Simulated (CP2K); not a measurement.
# GFN1-xTB run of AlSiH5 (SMILES [AlH2][SiH3])

Aim: the vertical ionisation energy of AlSiH5 at GFN1-xTB, from 2 runs. 

The calculation is run with CP2K 2026.2.

1 further run of the same task is left out (set aside as unsound or not needed).

## (1) The structure to begin with

AlSiH5 has 7 atoms, charge 0, and is taken as a singlet. SMILES: `[AlH2][SiH3]`. Geometry: a GFN2-xTB relaxation, a rough one for these elements and not checked as a minimum.

Bond lengths: Al1–Si2 2.421 Å, Al1–H3 1.567 Å, Al1–H4 1.566 Å, Si2–H5 1.482 Å, Si2–H6 1.482 Å, Si2–H7 1.482 Å. Angles: Al1–Si2–H5 115.3°, Al1–Si2–H6 115.4°, Al1–Si2–H7 113.1°, Si2–Al1–H3 125.3°, Si2–Al1–H4 126.7°, H5–Si2–H6 103.7°, H5–Si2–H7 104.0°, H6–Si2–H7 104.0°, H3–Al1–H4 108.0°.

## (2) Energy and gradient at GFN1-xTB

File run.inp:

```
&FORCE_EVAL
 METHOD Quickstep
 &DFT
  CHARGE 0
  MULTIPLICITY 1
  &QS
   METHOD XTB
   EPS_DEFAULT 1.0E-10
   &XTB
    GFN_TYPE 1
    CHECK_ATOMIC_CHARGES F
   &END XTB
  &END QS
  &POISSON
   PERIODIC NONE
   POISSON_SOLVER ANALYTIC
  &END POISSON
  &SCF
   SCF_GUESS ATOMIC
   EPS_SCF 1.0E-07
   MAX_SCF 150
   ADDED_MOS 2
   &DIAGONALIZATION
    ALGORITHM STANDARD
   &END DIAGONALIZATION
   &MIXING
    METHOD BROYDEN_MIXING
    ALPHA 0.2
    NBUFFER 8
   &END MIXING
  &END SCF
  &PRINT
   &MOMENTS
    PERIODIC F
    REFERENCE COM
    MAX_MOMENT 1
   &END MOMENTS
   &MO ON
    ENERGIES T
    OCCUPATION_NUMBERS T
    NDIGITS 6
    &EACH
     QS_SCF 0
    &END EACH
    ADD_LAST NUMERIC
   &END MO
   &HIRSHFELD OFF
   &END HIRSHFELD
  &END PRINT
 &END DFT
 &SUBSYS
  &CELL
   ABC [angstrom] 13.4 14.4 12.2
   PERIODIC NONE
  &END CELL
  &COORD
   UNIT bohr
   Al    -0.6606105    -2.5271496     0.1580189
   Si     0.4676127     1.8976630    -0.1286903
   H      1.1261256    -4.6905081     1.1020505
   H     -3.2683002    -3.7361586    -0.5487387
   H      0.3030932     3.0085763    -2.6935967
   H     -1.0704543     3.6314489     1.4426736
   H      3.1025146     2.4161471     0.6683016
  &END COORD
  &TOPOLOGY
   &CENTER_COORDINATES
   &END CENTER_COORDINATES
  &END TOPOLOGY
 &END SUBSYS
 &PRINT
  &FORCES ON
  &END FORCES
 &END PRINT
&END FORCE_EVAL
&GLOBAL
 PROJECT_NAME run
 RUN_TYPE ENERGY_FORCE
 PRINT_LEVEL MEDIUM
&END GLOBAL
```

Command:

```sh
$ OMP_NUM_THREADS=1 cp2k.psmp -i run.inp -o run.out
```

The program printed:

```text
CP2K| version string:                                       CP2K version 2026.2
[...]
 GLOBAL| Method name                                                        CP2K
[...]
 GLOBAL| Run type                                                   ENERGY_FORCE
[...]
                             - Atoms:                                          7
[...]
                             - Spherical basis functions:                     28
[...]
 Number of electrons:                                                         12
[...]
     1 NoMix/Diag. 0.20E+00    0.0     0.38331318        -5.7821538061 -5.78E+00
[...]
    35 Broy./Diag. 0.20E+00    0.0     0.00000008        -5.8041789084 -2.25E-08
  *** SCF run converged in    35 steps ***
[...]
 TB_DIPOLE| Moment [Debye]          0.17412552       0.80219157      -0.06350021
 TB_DIPOLE| Derivative [a.u.]       0.00000000       0.00000000       0.00000000
[...]
 ENERGY| Total FORCE_EVAL ( QS ) energy [hartree]             -5.804178884839867
 FORCES| Atomic forces [hartree/bohr]
 FORCES|   Atom     x               y               z               |f|
 FORCES|      1  1.70711320E-03  7.32187036E-03 -4.47136736E-04   7.53153054E-03
 FORCES|      2 -3.73462879E-03 -1.41347865E-02  8.65250909E-04   1.46454191E-02
 FORCES|      3  2.89575109E-03 -1.23312549E-03  1.15911838E-03   3.35403164E-03
 FORCES|      4 -3.22919779E-03  1.75358452E-04 -1.15381163E-03   3.43362058E-03
 FORCES|      5  1.12267344E-03  2.53705486E-03  3.16849900E-03   4.21146398E-03
 FORCES|      6  3.00592488E-03  1.63064718E-03 -2.45680571E-03   4.21075871E-03
 FORCES|      7 -1.76763603E-03  3.70298119E-03 -1.13511421E-03   4.25735729E-03
 FORCES| Sum     1.76074433E-16  3.94649591E-17 -3.07913417E-17
 FORCES| Total atomic force                                       1.83051347E-16
[...]
```

Run time: 0.36 s. Hardware: 1 thread of Arm Neoverse V1, shared host.

## (3) The doublet cation at the same level

File molecule.inp:

```
&GLOBAL
  PROJECT_NAME molecule
  RUN_TYPE ENERGY_FORCE
  PRINT_LEVEL MEDIUM
&END GLOBAL
&FORCE_EVAL
  METHOD QUICKSTEP
  &DFT
    CHARGE 1
    MULTIPLICITY 2
    UKS T
    &QS
      METHOD XTB
      EPS_DEFAULT 1.0E-10
      &XTB
        GFN_TYPE 1
        CHECK_ATOMIC_CHARGES F
      &END XTB
    &END QS
    &POISSON
      PERIODIC NONE
      POISSON_SOLVER ANALYTIC
    &END POISSON
    &SCF
      SCF_GUESS ATOMIC
      EPS_SCF 1.0E-07
      MAX_SCF 50
      &OT
        MINIMIZER CG
        PRECONDITIONER FULL_SINGLE_INVERSE
      &END OT
      &OUTER_SCF
        EPS_SCF 1.0E-07
        MAX_SCF 5
      &END OUTER_SCF
    &END SCF
    &PRINT
      &MOMENTS
        PERIODIC F
        REFERENCE COM
        MAX_MOMENT 1
      &END MOMENTS
      &MO_CUBES
        NLUMO 5
        NHOMO -1
        WRITE_CUBE F
      &END MO_CUBES
      &HIRSHFELD OFF
      &END HIRSHFELD
    &END PRINT
  &END DFT
  &SUBSYS
    &CELL
      ABC 13.4 14.4 12.2
      PERIODIC NONE
    &END CELL
    &COORD
      UNIT bohr
      Al    -0.6606105    -2.5271496     0.1580189
      Si     0.4676127     1.8976630    -0.1286903
      H      1.1261256    -4.6905081     1.1020505
      H     -3.2683002    -3.7361586    -0.5487387
      H      0.3030932     3.0085763    -2.6935967
      H     -1.0704543     3.6314489     1.4426736
      H      3.1025146     2.4161471     0.6683016
    &END COORD
    &TOPOLOGY
      &CENTER_COORDINATES
      &END CENTER_COORDINATES
    &END TOPOLOGY
  &END SUBSYS
  &PRINT
    &FORCES ON
    &END FORCES
  &END PRINT
&END FORCE_EVAL
```

Command:

```sh
$ OMP_NUM_THREADS=1 cp2k.psmp -i molecule.inp -o molecule.out
```

The program printed:

```text
CP2K| version string:                                       CP2K version 2026.2
[...]
 GLOBAL| Method name                                                        CP2K
[...]
 GLOBAL| Run type                                                   ENERGY_FORCE
[...]
                             - Atoms:                                          7
[...]
                             - Spherical basis functions:                     28
[...]
 Number of electrons:                                                          6
[...]
     1 OT CG       0.80E-01    0.0     0.05065986        -5.2410401744 -5.24E+00
[...]
    15 OT CG       0.26E+00    0.0     0.00000010        -5.2959765569 -1.34E-12
  *** SCF run converged in    15 steps ***
[...]
 TB_DIPOLE| Moment [Debye]          0.15427401       0.65959223      -0.04799474
 TB_DIPOLE| Derivative [a.u.]       0.00000000       0.00000000       0.00000000
[...]
 ENERGY| Total FORCE_EVAL ( QS ) energy [hartree]             -5.295976556906679
 FORCES| Atomic forces [hartree/bohr]
 FORCES|   Atom     x               y               z               |f|
 FORCES|      1 -5.38087923E-03 -2.13473205E-02  1.47597528E-03   2.20644614E-02
 FORCES|      2  4.43274079E-03  1.62325139E-02 -9.58601584E-04   1.68541572E-02
 FORCES|      3  7.72854089E-03  8.41565121E-03  1.34242912E-03   1.15045924E-02
 FORCES|      4 -3.07093020E-03  1.08544265E-02 -2.72869854E-03   1.16058168E-02
 FORCES|      5 -2.13373231E-03 -4.86614765E-03 -3.65315284E-03   6.44807973E-03
 FORCES|      6 -4.26649786E-03 -3.93514270E-03  2.81741614E-03   6.45183584E-03
 FORCES|      7  2.69075791E-03 -5.35398078E-03  1.70463243E-03   6.22985233E-03
 FORCES| Sum    -1.99493200E-17  2.68882139E-17  9.10729825E-18
 FORCES| Total atomic force                                       3.46971799E-17
[...]
```

It took 0.66 s on 1 thread of Arm Neoverse V1, shared host.

## (4) Outcome

At GFN1-xTB:

```
                                                 quantity         value
                             singlet AlSiH5: total energy   -5.80418 Eh
singlet AlSiH5: dipole moment (from atomic charges alone)        0.82 D
                              singlet AlSiH5: HOMO energy     -11.23 eV
                              singlet AlSiH5: LUMO energy      -6.91 eV
                            singlet AlSiH5: HOMO–LUMO gap       4.32 eV
                        singlet AlSiH5: dispersion energy  -3.99 kJ/mol
                 singlet AlSiH5: largest force on an atom    0.753 eV/Å
                             doublet cation: total energy   -5.29598 Eh
       doublet cation: HOMO energy (highest over α and β)     -16.48 eV
                        doublet cation: dispersion energy  -3.99 kJ/mol
                 doublet cation: largest force on an atom    1.135 eV/Å
       vertical ionisation energy (to the doublet cation)     13.829 eV
```

In words: Removing an electron at fixed nuclei costs 13.83 eV (1334 kJ/mol). The largest force (singlet AlSiH5) is 0.75 eV/Å: the shape isn't a stationary point for this species at this level. xTB total energies overstate such differences by several eV unless an empirical shift is taken off; none is applied here. The dipole (singlet AlSiH5) comes from point charges on the atoms alone, without atomic dipoles, so it is partial.
